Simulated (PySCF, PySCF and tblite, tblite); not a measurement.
**C5H10O: conformers and averaged spectra**

Aim: find the conformers of C5H10O (`CCCC(C)=O`), weigh them, and average their properties.

Computed with tblite 0.8.0 (tight binding) and PySCF 2.14.0 (DFT, with response routines of our own); each step states its level. Atoms count from 0 throughout.

## Step 1: The molecule as given

16 atoms, charge 0, multiplicity 1; geometry from: MMFF94s geometry.

Bonds of the start (Å): C0–C1 1.52, C0–H6 1.09, C0–H7 1.09, C0–H8 1.09, C1–C2 1.53, C1–H10 1.09, C1–H9 1.10, C2–C3 1.51, C2–H11 1.10, C2–H12 1.10, C3–C4 1.51, C3–O5 1.20, C4–H13 1.10, C4–H14 1.11, C4–H15 1.11.

## Step 2: GFN2-xTB relaxation, conformer 1

Job settings and geometry (Å):

```
{"job": {"xc": "GFN2-xTB", "basis": "xTB", "kind": "relax"}, "charge": 0, "multiplicity": 1}
C     -2.438800     0.278700    -0.292100
C     -1.199100    -0.084700     0.515500
C      0.075000     0.049000    -0.319000
C      1.320400    -0.321200     0.459200
C      2.614300    -0.072400    -0.282400
O      1.289800    -0.768600     1.576300
H     -2.381800     1.311000    -0.643300
H     -2.538300    -0.374700    -1.161000
H     -3.332800     0.173500     0.320900
H     -1.122000     0.566500     1.392700
H     -1.279100    -1.114200     0.879600
H      0.019100    -0.608400    -1.196600
H      0.186100     1.074900    -0.691600
H      3.446300    -0.543600     0.263400
H      2.787800     1.024600    -0.340300
H      2.554100    -0.468900    -1.317600
```

Command:

```bash
$ OMP_NUM_THREADS=1 python ens_run.py task.json out
```

The driver reads the study from task.json and runs its stages one after another.

The program printed:

```text
step      E/eV     max force
  0    -540.45858    0.735
  1    -540.47526    0.342
  2    -540.48101    0.226
  3    -540.48168    0.152
  4    -540.48207    0.048
  5    -540.48214    0.030
  6    -540.48220    0.020
  7    -540.48222    0.018
  8    -540.48224    0.010
  9    -540.48225    0.008
 10    -540.48226    0.007
 11    -540.48227    0.006
 12    -540.48228    0.005
 13    -540.48228    0.005
 14    -540.48228    0.006
 15    -540.48229    0.007
 16    -540.48229    0.005
 17    -540.48229    0.005
 18    -540.48230    0.006
 19    -540.48230    0.004
 20    -540.48230    0.003
```

Gain 0.024 eV; displacement 0.01 Å root mean square.

**GFN2-xTB relaxation, conformer 2**

Job settings and geometry (Å):

```
{"job": {"xc": "GFN2-xTB", "basis": "xTB", "kind": "relax"}, "charge": 0, "multiplicity": 1}
C     -2.053400     0.160700     0.546900
C     -1.315500    -0.181100    -0.739100
C      0.141500    -0.612200    -0.460900
C      1.047800     0.548400    -0.087000
C      2.425700     0.157300     0.403400
O      0.710100     1.720700    -0.171000
H     -3.097700     0.430500     0.310500
H     -2.071400    -0.681800     1.241700
H     -1.601800     1.011300     1.064000
H     -1.838400    -1.014300    -1.218000
H     -1.345500     0.665900    -1.418200
H      0.159100    -1.365800     0.331600
H      0.542400    -1.053600    -1.364900
H      2.955600    -0.378700    -0.400800
H      2.343700    -0.459300     1.289400
H      2.990200     1.061000     0.661100
```

The program printed:

```text
step      E/eV     max force
  0    -540.42009    1.451
  1    -540.43679    1.743
  2    -540.45619    0.217
  3    -540.45940    0.152
  4    -540.46364    0.121
  5    -540.46490    0.105
  6    -540.46655    0.085
  7    -540.46729    0.069
  8    -540.46798    0.076
  9    -540.46849    0.075
 10    -540.46906    0.056
 11    -540.46956    0.042
 12    -540.46993    0.046
 13    -540.47012    0.031
 14    -540.47012    0.031
 15    -540.47019    0.024
 16    -540.47036    0.039
 17    -540.47040    0.041
 18    -540.47045    0.029
 19    -540.47055    0.018
 20    -540.47058    0.015
 21    -540.47065    0.015
 22    -540.47069    0.015
 23    -540.47074    0.020
 24    -540.47079    0.018
 25    -540.47085    0.019
 26    -540.47090    0.019
 27    -540.47096    0.020
 28    -540.47101    0.017
 29    -540.47105    0.014
 30    -540.47108    0.013
 31    -540.47110    0.015
 32    -540.47113    0.015
 33    -540.47116    0.016
 34    -540.47119    0.016
 35    -540.47125    0.022
 36    -540.47134    0.031
 37    -540.47144    0.029
 38    -540.47153    0.029
 39    -540.47163    0.030
 40    -540.47176    0.029
 41    -540.47193    0.042
 42    -540.47212    0.038
 43    -540.47228    0.029
 44    -540.47243    0.027
 45    -540.47258    0.032
 46    -540.47273    0.035
 47    -540.47284    0.028
 48    -540.47294    0.024
 49    -540.47304    0.033
 50    -540.47316    0.031
 51    -540.47325    0.027
 52    -540.47331    0.026
 53    -540.47339    0.025
 54    -540.47351    0.024
 55    -540.47368    0.034
 56    -540.47390    0.036
 57    -540.47414    0.039
 58    -540.47436    0.037
 59    -540.47456    0.032
 60    -540.47475    0.032
 61    -540.47491    0.028
 62    -540.47500    0.031
 63    -540.47511    0.042
 64    -540.47527    0.029
 65    -540.47563    0.026
 66    -540.47579    0.027
 67    -540.47597    0.027
 68    -540.47611    0.028
 69    -540.47625    0.029
 70    -540.47637    0.025
 71    -540.47647    0.019
 72    -540.47653    0.016
 73    -540.47657    0.017
 74    -540.47662    0.021
 75    -540.47670    0.021
 76    -540.47682    0.026
 77    -540.47689    0.025
 78    -540.47698    0.021
 79    -540.47707    0.023
 80    -540.47717    0.030
 81    -540.47726    0.035
 82    -540.47733    0.031
 83    -540.47736    0.012
 84    -540.47738    0.009
 85    -540.47740    0.009
 86    -540.47741    0.008
 87    -540.47742    0.007
 88    -540.47743    0.005
 89    -540.47744    0.006
 90    -540.47744    0.006
 91    -540.47745    0.006
 92    -540.47747    0.007
 93    -540.47749    0.010
 94    -540.47752    0.014
 95    -540.47755    0.016
 96    -540.47758    0.017
 97    -540.47762    0.019
 98    -540.47768    0.021
 99    -540.47773    0.017
100    -540.47777    0.016
101    -540.47780    0.015
102    -540.47783    0.014
103    -540.47786    0.011
104    -540.47789    0.009
105    -540.47790    0.008
106    -540.47791    0.007
107    -540.47792    0.009
108    -540.47793    0.009
109    -540.47794    0.005
110    -540.47794    0.003
```

Gain 0.058 eV; displacement 0.21 Å root mean square.

## Step 3: GFN2-xTB relaxation, conformer 3

Job settings and geometry (Å):

```
{"job": {"xc": "GFN2-xTB", "basis": "xTB", "kind": "relax"}, "charge": 0, "multiplicity": 1}
C     -2.220600     0.412300     0.789600
C     -0.766900     0.659800     0.465800
C     -0.174000    -0.470800    -0.372300
C      1.258800    -0.178300    -0.745000
C      2.302200    -0.481100     0.316400
O      1.559400     0.291300    -1.831900
H     -2.362900    -0.517200     1.339100
H     -2.617900     1.236200     1.407600
H     -2.818800     0.358100    -0.126000
H     -0.658200     1.612400    -0.042000
H     -0.205700     0.742900     1.412300
H     -0.239100    -1.432900     0.146800
H     -0.755600    -0.576400    -1.297200
H      2.188500     0.201000     1.151800
H      3.296800    -0.333700    -0.117800
H      2.206300    -1.514600     0.654800
```

The program printed:

```text
step      E/eV     max force
  0    -540.41846    1.275
  1    -540.43620    1.514
  2    -540.45021    0.184
  3    -540.45264    0.149
  4    -540.45548    0.126
  5    -540.45695    0.108
  6    -540.45768    0.075
  7    -540.45815    0.047
  8    -540.45846    0.038
  9    -540.45846    0.038
 10    -540.45858    0.035
 11    -540.45877    0.057
 12    -540.45895    0.055
 13    -540.45917    0.035
 14    -540.45938    0.037
 15    -540.45957    0.041
 16    -540.45982    0.042
 17    -540.46004    0.037
 18    -540.46018    0.026
 19    -540.46025    0.022
 20    -540.46029    0.018
 21    -540.46033    0.015
 22    -540.46035    0.012
 23    -540.46037    0.011
 24    -540.46039    0.013
 25    -540.46042    0.014
 26    -540.46044    0.013
 27    -540.46047    0.016
 28    -540.46050    0.016
 29    -540.46053    0.013
 30    -540.46057    0.017
 31    -540.46062    0.016
 32    -540.46069    0.026
 33    -540.46078    0.035
 34    -540.46091    0.040
 35    -540.46108    0.039
 36    -540.46130    0.042
 37    -540.46156    0.049
 38    -540.46187    0.046
 39    -540.46218    0.037
 40    -540.46240    0.037
 41    -540.46257    0.033
 42    -540.46258    0.068
 43    -540.46277    0.033
 44    -540.46286    0.022
 45    -540.46298    0.021
 46    -540.46311    0.030
 47    -540.46326    0.039
 48    -540.46346    0.035
 49    -540.46363    0.027
 50    -540.46374    0.026
 51    -540.46382    0.036
 52    -540.46394    0.045
 53    -540.46409    0.037
 54    -540.46443    0.036
 55    -540.46452    0.029
 56    -540.46467    0.025
 57    -540.46487    0.034
 58    -540.46497    0.030
 59    -540.46509    0.022
 60    -540.46519    0.022
 61    -540.46531    0.027
 62    -540.46543    0.032
 63    -540.46554    0.033
 64    -540.46564    0.021
 65    -540.46574    0.018
 66    -540.46581    0.019
 67    -540.46586    0.018
 68    -540.46591    0.017
 69    -540.46596    0.015
 70    -540.46603    0.016
 71    -540.46610    0.019
 72    -540.46616    0.023
 73    -540.46622    0.023
 74    -540.46633    0.024
 75    -540.46652    0.030
 76    -540.46680    0.038
 77    -540.46706    0.056
 78    -540.46728    0.058
 79    -540.46745    0.035
 80    -540.46762    0.028
 81    -540.46776    0.047
 82    -540.46790    0.039
 83    -540.46802    0.028
 84    -540.46814    0.017
 85    -540.46816    0.014
 86    -540.46819    0.013
 87    -540.46821    0.014
 88    -540.46824    0.012
 89    -540.46826    0.009
 90    -540.46827    0.008
 91    -540.46828    0.008
 92    -540.46829    0.008
 93    -540.46831    0.010
 94    -540.46832    0.012
 95    -540.46835    0.012
 96    -540.46837    0.013
 97    -540.46841    0.015
 98    -540.46845    0.014
 99    -540.46848    0.014
100    -540.46851    0.014
101    -540.46853    0.010
102    -540.46855    0.009
103    -540.46857    0.008
104    -540.46858    0.007
105    -540.46859    0.007
106    -540.46859    0.008
107    -540.46860    0.008
108    -540.46861    0.009
109    -540.46862    0.008
110    -540.46863    0.010
111    -540.46864    0.006
112    -540.46865    0.007
113    -540.46866    0.007
114    -540.46867    0.007
115    -540.46867    0.006
116    -540.46868    0.005
117    -540.46868    0.004
118    -540.46869    0.005
119    -540.46869    0.003
```

Relaxing gained 0.050 eV and moved the atoms by 0.21 Å on average (rms).

GFN2-xTB relaxation, conformer 4:

Job settings and geometry (Å):

```
{"job": {"xc": "GFN2-xTB", "basis": "xTB", "kind": "relax"}, "charge": 0, "multiplicity": 1}
C     -1.750200     0.733900     0.477500
C     -1.118500    -0.552200    -0.007500
C     -0.057800    -0.330400    -1.078600
C      1.147800     0.432300    -0.586500
C      2.073400    -0.302300     0.370200
O      1.356800     1.590100    -0.913600
H     -2.538500     0.522500     1.211000
H     -1.019900     1.402000     0.956400
H     -2.215600     1.272000    -0.354200
H     -0.677100    -1.077500     0.864600
H     -1.899500    -1.213000    -0.400100
H      0.272000    -1.289400    -1.484000
H     -0.503600     0.232900    -1.910800
H      3.004600     0.269600     0.474000
H      2.320500    -1.273700    -0.045500
H      1.597900    -0.407700     1.352900
```

The program printed:

```text
step      E/eV     max force
  0    -540.41027    1.229
  1    -540.43071    1.503
  2    -540.44588    0.234
  3    -540.44916    0.156
  4    -540.45246    0.111
  5    -540.45356    0.085
  6    -540.45452    0.079
  7    -540.45511    0.066
  8    -540.45554    0.052
  9    -540.45585    0.051
 10    -540.45620    0.064
 11    -540.45661    0.062
 12    -540.45700    0.044
 13    -540.45729    0.040
 14    -540.45729    0.040
 15    -540.45741    0.035
 16    -540.45771    0.051
 17    -540.45781    0.059
 18    -540.45793    0.036
 19    -540.45807    0.030
 20    -540.45815    0.033
 21    -540.45833    0.045
 22    -540.45849    0.040
 23    -540.45867    0.038
 24    -540.45885    0.037
 25    -540.45908    0.042
 26    -540.45932    0.044
 27    -540.45956    0.034
 28    -540.45978    0.036
 29    -540.45994    0.033
 30    -540.46004    0.024
 31    -540.46010    0.020
 32    -540.46015    0.020
 33    -540.46021    0.024
 34    -540.46028    0.022
 35    -540.46034    0.021
 36    -540.46040    0.022
 37    -540.46047    0.025
 38    -540.46056    0.027
 39    -540.46067    0.030
 40    -540.46079    0.029
 41    -540.46091    0.029
 42    -540.46105    0.033
 43    -540.46118    0.033
 44    -540.46129    0.032
 45    -540.46138    0.032
 46    -540.46146    0.032
 47    -540.46153    0.027
 48    -540.46161    0.029
 49    -540.46169    0.032
 50    -540.46175    0.028
 51    -540.46181    0.016
 52    -540.46185    0.021
 53    -540.46188    0.021
 54    -540.46193    0.023
 55    -540.46200    0.026
 56    -540.46209    0.026
 57    -540.46217    0.031
 58    -540.46226    0.032
 59    -540.46236    0.037
 60    -540.46246    0.032
 61    -540.46256    0.025
 62    -540.46264    0.025
 63    -540.46272    0.025
 64    -540.46281    0.031
 65    -540.46291    0.029
 66    -540.46300    0.025
 67    -540.46307    0.026
 68    -540.46314    0.022
 69    -540.46323    0.025
 70    -540.46335    0.026
 71    -540.46349    0.031
 72    -540.46364    0.035
 73    -540.46380    0.036
 74    -540.46394    0.031
 75    -540.46403    0.065
 76    -540.46409    0.027
 77    -540.46413    0.011
 78    -540.46416    0.010
 79    -540.46419    0.011
 80    -540.46422    0.011
 81    -540.46425    0.009
 82    -540.46426    0.010
 83    -540.46428    0.012
 84    -540.46430    0.012
 85    -540.46433    0.013
 86    -540.46436    0.011
 87    -540.46439    0.011
 88    -540.46440    0.012
 89    -540.46443    0.013
 90    -540.46447    0.018
 91    -540.46454    0.017
 92    -540.46461    0.019
 93    -540.46467    0.022
 94    -540.46473    0.021
 95    -540.46482    0.029
 96    -540.46492    0.028
 97    -540.46504    0.025
 98    -540.46515    0.025
 99    -540.46526    0.022
100    -540.46538    0.028
101    -540.46551    0.022
102    -540.46561    0.021
103    -540.46567    0.020
104    -540.46571    0.019
105    -540.46574    0.025
106    -540.46578    0.014
107    -540.46582    0.009
108    -540.46583    0.009
109    -540.46585    0.010
110    -540.46587    0.010
111    -540.46589    0.011
112    -540.46591    0.011
113    -540.46593    0.012
114    -540.46596    0.014
115    -540.46600    0.018
116    -540.46608    0.025
117    -540.46621    0.032
118    -540.46641    0.037
119    -540.46666    0.040
120    -540.46687    0.054
121    -540.46683    0.078
122    -540.46712    0.025
123    -540.46721    0.018
124    -540.46739    0.031
125    -540.46746    0.023
126    -540.46750    0.019
127    -540.46753    0.012
128    -540.46755    0.007
129    -540.46756    0.008
130    -540.46757    0.005
131    -540.46757    0.005
132    -540.46758    0.005
133    -540.46758    0.006
134    -540.46758    0.005
135    -540.46759    0.004
```

Gain 0.057 eV; displacement 0.21 Å root mean square.

## Step 4: DFT optimisation, start 1: PBE0-D3(BJ)/def2-SVP

Job settings and geometry (Å):

```
{"job": {"kind": "geom", "xc": "PBE0", "basis": "def2-SVP", "d3": "d3bj", "grid": 1, "maxiter": 40}, "charge": 0, "multiplicity": 1}
C     -2.438288     0.278640    -0.292422
C     -1.197858    -0.083284     0.513143
C      0.075131     0.048315    -0.318357
C      1.320141    -0.321990     0.459198
C      2.545117     0.480055     0.086778
O      1.337504    -1.176275     1.307102
H     -2.381757     1.307199    -0.643608
H     -2.538432    -0.373576    -1.157823
H     -3.331229     0.174899     0.318883
H     -1.119982     0.566593     1.386543
H     -1.276862    -1.108732     0.877702
H      0.019550    -0.606779    -1.192423
H      0.186337     1.070192    -0.689528
H      3.431606     0.038914     0.534195
H      2.430703     1.495274     0.462587
H      2.659073     0.529284    -0.992907
```

The program printed:

```text
step      E/eV     max force
  0     -7381.62757   0.9217
  1     -7381.68553   0.1794
  2     -7381.69276   0.3183
  3     -7381.69317   0.2152
  4     -7381.69617   0.1835
  5     -7381.69852   0.1882
  6     -7381.69895   0.1078
  7     -7381.70039   0.0694
  8     -7381.70085   0.2224
  9     -7381.70171   0.1386
 10     -7381.70207   0.1065
 11     -7381.69673   0.4838
 12     -7381.70240   0.0526
 13     -7381.70188   0.2160
 14     -7381.70256   0.0371
 15     -7381.70251   0.0262
 16     -7381.70229   0.0412
 17     -7381.70234   0.0181
```

It took 1.8 min on 1 thread of Arm Neoverse V2, shared host; peak memory 0.5 GiB.

The energy fell by 0.075 eV, and the atoms moved 0.30 Å (root mean square).

## Step 5: DFT optimisation, start 2: PBE0-D3(BJ)/def2-SVP

Job settings and geometry (Å):

```
{"job": {"kind": "geom", "xc": "PBE0", "basis": "def2-SVP", "d3": "d3bj", "grid": 1, "maxiter": 40}, "charge": 0, "multiplicity": 1}
C     -1.982983     0.108201     0.599643
C     -1.319111    -0.171071    -0.743029
C      0.143906    -0.576668    -0.572067
C      1.032425     0.583366    -0.169319
C      2.334078     0.169081     0.473882
O      0.738380     1.735834    -0.354316
H     -3.022083     0.394400     0.457115
H     -1.954565    -0.775473     1.235003
H     -1.471320     0.920249     1.110327
H     -1.857335    -0.968056    -1.260253
H     -1.361478     0.727481    -1.360473
H      0.239289    -1.381041     0.159695
H      0.537809    -0.948443    -1.523055
H      2.779759    -0.665549    -0.061099
H      2.130936    -0.151084     1.494740
H      3.024694     1.007720     0.501796
```

The program printed:

```text
step      E/eV     max force
  0     -7381.66294   1.0401
  1     -7381.71058   0.3597
  2     -7381.71062   0.2486
  3     -7381.71237   0.1375
  4     -7381.71174   0.2712
  5     -7381.71216   0.0571
  6     -7381.71294   0.0268
  7     -7381.71282   0.0532
  8     -7381.71276   0.0394
  9     -7381.71278   0.0099
```

Run time: 62 s. Hardware: 1 thread of Arm Neoverse V2, shared host; peak memory 0.51 GiB.

Relaxing gained 0.050 eV and moved the atoms by 0.14 Å on average (rms).

## Step 6: DFT optimisation, start 3: PBE0-D3(BJ)/def2-SVP

Job settings and geometry (Å):

```
{"job": {"kind": "geom", "xc": "PBE0", "basis": "def2-SVP", "d3": "d3bj", "grid": 1, "maxiter": 40}, "charge": 0, "multiplicity": 1}
C     -2.230317     0.444874     0.790514
C     -0.777402     0.712513     0.419721
C     -0.159842    -0.480759    -0.322499
C      1.262252    -0.145608    -0.717978
C      2.310138    -0.553384     0.285968
O      1.528897     0.421508    -1.746598
H     -2.307546    -0.431564     1.430628
H     -2.648086     1.296559     1.322077
H     -2.826667     0.271219    -0.102122
H     -0.717152     1.594865    -0.220049
H     -0.202263     0.916454     1.325841
H     -0.182793    -1.363722     0.317038
H     -0.742949    -0.671449    -1.224954
H      2.013726    -0.249262     1.286728
H      3.271340    -0.114953     0.031828
H      2.401063    -1.638346     0.275907
```

The program printed:

```text
step      E/eV     max force
  0     -7381.59151   0.7903
  1     -7381.63260   0.2249
  2     -7381.63347   0.0323
  3     -7381.63375   0.1715
  4     -7381.63402   0.0238
```

Run time: 31 s. Hardware: 1 thread of Arm Neoverse V2, shared host; peak memory 0.51 GiB.

The energy fell by 0.043 eV, and the atoms moved 0.07 Å (root mean square).

## Step 7: DFT optimisation, start 4: PBE0-D3(BJ)/def2-SVP

Job settings and geometry (Å):

```
{"job": {"kind": "geom", "xc": "PBE0", "basis": "def2-SVP", "d3": "d3bj", "grid": 1, "maxiter": 40}, "charge": 0, "multiplicity": 1}
C     -1.648871     0.668762     0.550807
C     -1.076598    -0.608483    -0.052030
C     -0.064524    -0.303860    -1.160335
C      1.149581     0.455568    -0.667401
C      1.933681    -0.216385     0.433056
O      1.472289     1.520362    -1.129553
H     -2.365122     0.433726     1.334918
H     -0.858984     1.283442     0.976828
H     -2.155016     1.254710    -0.212771
H     -0.605170    -1.208467     0.728237
H     -1.889189    -1.201688    -0.477342
H      0.284834    -1.241318    -1.600338
H     -0.543461     0.287384    -1.943282
H      2.933077     0.207948     0.484832
H      1.989577    -1.289879     0.276105
H      1.436298    -0.032878     1.384066
```

The program printed:

```text
step      E/eV     max force
  0     -7381.60296   0.6880
  1     -7381.64103   0.2458
  2     -7381.64195   0.1389
  3     -7381.64302   0.0911
  4     -7381.64383   0.0507
  5     -7381.64355   0.0833
  6     -7381.64395   0.0199
```

Run time: 44 s. Hardware: 1 thread of Arm Neoverse V2, shared host; peak memory 0.56 GiB.

The energy fell by 0.041 eV, and the atoms moved 0.06 Å (root mean square).

(Continued in part 2 of 4.)
